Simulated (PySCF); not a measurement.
# One shape, several levels: the pair PH2···PH2

Aim: a comparison of 6 runs (PBE0/STO-6G, UPBE0/STO-6G, r2SCAN/STO-6G, MP2/STO-6G, CISD/STO-6G, FCI/STO-6G) of the pair PH2···PH2. The job is set up through a Python script.

The results are computed with PySCF 2.14.0.

2 further runs of the same task are left out: 2 set aside as unsound or not needed.

### 1 The system as given

P2H4 has 6 atoms, charge 0, and is taken as a singlet. The P1–P2 distance was set to 3.876 Å, away from the relaxed value.

Bond lengths: P1–H3 1.396 Å, P1–H4 1.395 Å, P2–H5 1.396 Å, P2–H6 1.397 Å. Angles: H3–P1–H4 92.1°, H5–P2–H6 92.1°.

### 2 A single-point energy at PBE0/STO-6G (run 1)

File input.py:

```python
from pyscf import gto, dft

mol = gto.M(
    atom='''
P       -0.736485      -0.453260      -2.663940
P        0.283570       0.173040       1.022920
H       -2.091405      -0.214080      -2.424850
H       -0.895105      -1.827930      -2.484510
H        1.639250      -0.062150       0.789640
H        0.440080       1.549300       0.844850
''',
    basis='sto-6g',
    verbose=3,
    max_memory=1860,
)

mf = dft.RKS(mol)
mf.xc = 'pbe0'
mf.conv_tol = 1e-10
mf.grids.level = 5
mf.kernel()
if not mf.converged:
    mf = mf.newton().run(mf.mo_coeff, mf.mo_occ)

etot = mf.e_tot
print(f'total energy: {etot:.8f} hartree')
```

Launch:

```
$ OMP_NUM_THREADS=1 python input.py
```

The program printed:

```text
converged SCF energy = -682.216978192293
total energy: -682.21697819 hartree
```

Wall time 3.9 s (1 thread of Arm Neoverse V1, shared host); peak memory 0.21 GiB.

### 3 The energy at UPBE0/STO-6G (run 2)

File job.py:

```python
from pyscf import gto, dft

mol = gto.M(
    atom=[
    ('P', (-0.736485, -0.453260, -2.663940)),
    ('P', (0.283570, 0.173040, 1.022920)),
    ('H', (-2.091405, -0.214080, -2.424850)),
    ('H', (-0.895105, -1.827930, -2.484510)),
    ('H', (1.639250, -0.062150, 0.789640)),
    ('H', (0.440080, 1.549300, 0.844850)),
],
    basis='sto-6g',
    charge=0,
    max_memory=1860,
    spin=0,
    verbose=3,
)

mf = dft.UKS(mol, xc='pbe0')
mf.grids.level = 5
mf.conv_tol = 1e-10
mf.kernel()
if not mf.converged:
    mf = mf.newton().run(mf.mo_coeff, mf.mo_occ)
for _ in range(3):
    mo, _, stable, _ = mf.stability(return_status=True)
    if stable:
        break
    mf.kernel(mf.make_rdm1(mo, mf.mo_occ))

e_tot = mf.e_tot
print(f'total energy: {e_tot:.8f} hartree')
```

Launch:

```
$ OMP_NUM_THREADS=1 python job.py
```

The program printed:

```text
converged SCF energy = -682.216978192291  <S^2> = 1.1457502e-11  2S+1 = 1
<class 'pyscf.dft.uks.UKS'> wavefunction has an internal instability
converged SCF energy = -682.270481988858  <S^2> = 0.97845928  2S+1 = 2.2167176
<class 'pyscf.dft.uks.UKS'> wavefunction is stable in the internal stability analysis
total energy: -682.27048199 hartree
```

Wall time 28 s (1 thread of Arm Neoverse V1, shared host); peak memory 0.4 GiB.

Run 3 isn't shown in full; the table further down has it.

### 4 A single-point energy at MP2/STO-6G (run 4)

File calc.py:

```python
from pyscf import gto, scf, mp

mol = gto.M(
    atom='''
P     -0.736485    -0.453260    -2.663940
P      0.283570     0.173040     1.022920
H     -2.091405    -0.214080    -2.424850
H     -0.895105    -1.827930    -2.484510
H      1.639250    -0.062150     0.789640
H      0.440080     1.549300     0.844850
''',
    charge=0,
    verbose=3,
    spin=0,
    basis='sto-6g',
    max_memory=1860,
)

mf = scf.RHF(mol)
mf.conv_tol = 1e-10
mf.kernel()
if not mf.converged:
    mf = mf.newton().run(mf.mo_coeff, mf.mo_occ)

pt = mp.MP2(mf, frozen=10).run()
etot = pt.e_tot
print('E(%s) = %.9f' % ('MP2', etot))
```

Launch:

```
$ OMP_NUM_THREADS=1 python calc.py
```

The program printed:

```text
converged SCF energy = -681.155779635736
E(RMP2) = -681.327899965737  E_corr = -0.172120330000732
E(SCS-RMP2) = -681.357228121803  E_corr = -0.201448486066294
E(MP2) = -681.327899966
```

Run time: 1.1 s. Hardware: 1 thread of Arm Neoverse V1, shared host; peak memory 0.11 GiB.

Run 5 isn't shown in full; the table further down has it.

### 5 A single-point energy at FCI/STO-6G (run 6)

File input.py:

```python
from pyscf import gto, scf, mcscf
from pyscf import fci

mol = gto.M(
    atom='''
P     -1.391755    -0.856537    -5.034117
P      0.535870     0.326998     1.933039
H     -3.952183    -0.404553    -4.582302
H     -1.691503    -3.454287    -4.695043
H      3.097734    -0.117446     1.492203
H      0.831631     2.927753     1.596535
''',
    basis='sto-6g',
    unit='bohr',
    verbose=4,
    max_memory=1860,
)

myscf = scf.RHF(mol)
myscf.conv_tol = 1e-10
myscf.kernel()
if not myscf.converged:
    myscf = myscf.newton().run(myscf.mo_coeff, myscf.mo_occ)

cas = mcscf.CASCI(myscf, myscf.mo_coeff.shape[-1] - 10, (mol.nelec[0] - 10, mol.nelec[1] - 10))  # full CI above the frozen core
cas.fcisolver = fci.direct_spin0.FCI(mol)  # even spin states alone
cas.kernel()
print('<S^2> = %.4f' % cas.fcisolver.spin_square(cas.ci, cas.ncas, cas.nelecas)[0])
e_final = cas.e_tot
print(f'total energy: {e_final:.8f} hartree')
```

Launch:

```
$ OMP_NUM_THREADS=1 python input.py
```

The program printed:

```text
PySCF version 2.14.0

[... 58 lines left out ...]
converged SCF energy = -681.155779612886
[... 1 line left out ...]
******** <class 'pyscf.mcscf.casci.CASCI'> ********
CAS (7e+7e, 12o), ncore = 10, nvir = 0
natorb = False
canonicalization = True
sorting_mo_energy = False
******** <class 'pyscf.fci.direct_spin0.FCISolver'> ********
max. cycles = 100
conv_tol = 1e-10
davidson only = False
linear dependence = 1e-14
level shift = 0.001
max iter space = 12
nroots = 1
pspace_size = 400
spin = None
Density matrix diagonal elements [1.98806737 1.98758312 1.96726986 1.96710262 1.97757936 1.97529229
 1.15805327 0.84538393 0.03702036 0.0369268  0.02995586 0.02976516]
CASCI converged
CASCI E = -681.403416147499  E(CI) = -29.2035461644458  S^2 = 0.0000000
<S^2> = 0.0000
total energy: -681.40341615 hartree
```

It took 11 s on 1 thread of Arm Neoverse V1, shared host; peak memory 0.25 GiB.

### 6 The series

```csv
run,level,follow instability,integration grid,energy (Eh),dipole moment (D) of the reference,HOMO energy (eV),LUMO energy (eV),wall time
1,PBE0/STO-6G,–,5,-682.216978,0.00,-2.23,-0.58,3.9 s
2,UPBE0/STO-6G,yes,5,-682.270482,0.00,-3.80,1.35,28 s
3,r2SCAN/STO-6G,–,5,-682.462592,0.00,-1.80,-1.15,8.7 s
4,MP2/STO-6G,–,–,-681.327900,0.00,-2.84,1.95,1.1 s
5,CISD/STO-6G,–,–,-681.366083,0.00,-2.84,1.95,1.2 s
6,FCI/STO-6G,–,–,-681.403416,0.00,-2.84,1.95,11 s
```

### 7 What came out

```
                                           quantity          value
                                run 6: total energy  -681.40342 Eh
        run 6: dipole moment (Hartree–Fock density)         0.00 D
         run 6: HOMO energy (Hartree–Fock orbitals)       -2.84 eV
         run 6: LUMO energy (Hartree–Fock orbitals)        1.95 eV
       run 6: HOMO–LUMO gap (Hartree–Fock orbitals)        4.79 eV
run 6: correlation energy (10 core orbitals frozen)     -247.6 mEh
```

What this shows: Against full CI in this basis: MP2 +75.5 mEh; CISD +37.3 mEh. Over runs 1, 2, 3 the HOMO–LUMO gap runs from 0.65 eV (r2SCAN/STO-6G) to 5.16 eV (UPBE0/STO-6G). Totals of different functionals can't be ranked against each other. In runs 1, 2, 3, 4, 5, 6 the basis is minimal, so the values are rough. In runs 1, 3, 4, 5 a closed-shell determinant meets a far-stretched bond, which it describes badly. Spin contamination of the reference: run 2 ⟨S²⟩ = 0.98. Where it is this large, the reference is a mixture of spin states, and values that rest on it are in doubt. All runs together took 53 s, the longest 28 s.
